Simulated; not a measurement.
C₅⁺. Charge 1, multiplicity 2. Geometry PBE-D4/def2-SVP.

```xyz
5

C    -0.0010   -0.0009    0.0008
C     0.0078    1.7012    1.9482
C     0.0036    0.8560    0.9801
C    -0.0036   -0.8557   -0.9803
C    -0.0068   -1.7006   -1.9487
```

B3LYP takes the VWN-RPA correlation. At HF/def2-TZVP, r2SCAN-D4/def2-TZVP, B3LYP-D4/6-31G the charge 1 doublet is spin-contaminated (final ⟨S²⟩ up to 2.42, 0.75 for a pure state). At PBE-D4/def2-SVP, BLYP-D4/def2-TZVP the gap within one spin of the charge 1 doublet nearly closes, so an electron or hole may be smeared out by delocalisation error. The structure comes from a short search, and lower isomers may exist.

Q: Estimate the α-spin orbital energies around the gap (eV) with HF/def2-TZVP, PBE-D4/def2-SVP, BLYP-D4/def2-TZVP, r2SCAN-D4/def2-TZVP, B3LYP-D4/6-31G.

A: 
| orbital | HF/def2-TZVP | PBE-D4/def2-SVP | BLYP-D4/def2-TZVP | r2SCAN-D4/def2-TZVP | B3LYP-D4/6-31G |
| --- | --- | --- | --- | --- | --- |
| HOMO−5 | -24.02 | -16.88 | -16.59 | -18.50 | -19.04 |
| HOMO−4 | -21.30 | -16.88 | -16.59 | -17.18 | -17.95 |
| HOMO−3 | -21.30 | -15.44 | -15.39 | -17.18 | -17.95 |
| HOMO−2 | -19.46 | -15.37 | -15.30 | -15.11 | -15.54 |
| HOMO−1 | -18.81 | -14.85 | -14.55 | -15.11 | -15.54 |
| HOMO | -18.81 | -14.85 | -14.55 | -13.55 | -14.30 |
| LUMO | -6.98 | -12.20 | -11.92 | -11.98 | -11.29 |
| LUMO+1 | -6.98 | -12.20 | -11.92 | -11.97 | -11.29 |
| LUMO+2 | -1.52 | -7.93 | -7.71 | -7.39 | -6.52 |
| LUMO+3 | -1.52 | -7.93 | -7.71 | -7.39 | -6.52 |
| LUMO+4 | -0.41 | -3.97 | -3.82 | -3.09 | -2.31 |
| LUMO+5 | -0.06 | -3.97 | -3.82 | -3.09 | -2.31 |
| β HOMO | -18.87 | -13.99 | -13.97 | -13.84 | -14.53 |
| β LUMO | -5.77 | -13.92 | -13.89 | -12.34 | -12.63 |

Cost: 5 timed runs behind this (inputs of 5 atoms) took 0.75 to 19 s of wall time each (median 2 s), on 4 threads of Arm Neoverse V2. Of these: B3LYP-D4/6-31G single point, 0.75 s; PBE-D4/def2-SVP single point, 1.1 s; BLYP-D4/def2-TZVP single point, 3 s; r2SCAN-D4/def2-TZVP single point, 19 s. Launch command: `dft run in.yaml --threads 4 --pin off --events-out ev --progress --plain --max-ram 3916MiB`. Each time covers all that its run computed. The hosts were shared, so the times are rough. The program was a development build.
